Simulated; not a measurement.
Reaction: C3H4 (SMILES C1=CC1) → C3H3 (SMILES C1C=[C]1, doublet) + H (doublet) (the C-H bond breaks)
Each species at its own B3LYP-D3(BJ)/def2-TZVP minimum.

Quantity: bond dissociation energy (enthalpy at 298 K, B3LYP-D3(BJ) rigid-rotor harmonic-oscillator terms), in kcal/mol. Radicals and triplets start from unrestricted determinants; spin-orbit coupling is neglected. CBS(X,Y): correlation extrapolated as X^-3, Hartree-Fock from the larger set. A bracket is a step between two methods taken in the basis named. The functionals are non-relativistic, so their misses hold any scalar relativity. Double hybrids freeze cores in their MP2 part. 'core' is core correlation in cc-pwCVTZ, 'X2C' scalar relativity in cc-pVTZ-DK, both at CCSD(T). Where a partner has so few electrons that a lower coupled-cluster level is exact, that level stands in. The UHF reference of C3H3 ([C]1=CC1, doublet) is spin-contaminated (<S^2> up to 0.14 over the pure value in the sets run).

CCSD(T)/CBS(cc-pVTZ,cc-pVQZ) + [CCSDT(Q) - CCSD(T)]/cc-pVDZ + core + X2C gives 109.3 kcal/mol.

Problem. What does PBE/def2-TZVPD give here, and how do the other levels compare?

Solution. PBE gives 105.4 kcal/mol, 3.9 kcal/mol below it. Differences of the others: r2SCAN/def2-TZVPD -4.0; B3LYP/def2-TZVPD -2.0; wB97M-V/def2-TZVPD 0.5; B2PLYP/def2-TZVPD -2.4; CCSD(T)/CBS(cc-pVTZ,cc-pVQZ) + core + X2C 0.5 kcal/mol. Nearer than PBE: B3LYP/def2-TZVPD, wB97M-V/def2-TZVPD, B2PLYP/def2-TZVPD, CCSD(T)/CBS(cc-pVTZ,cc-pVQZ) + core + X2C.
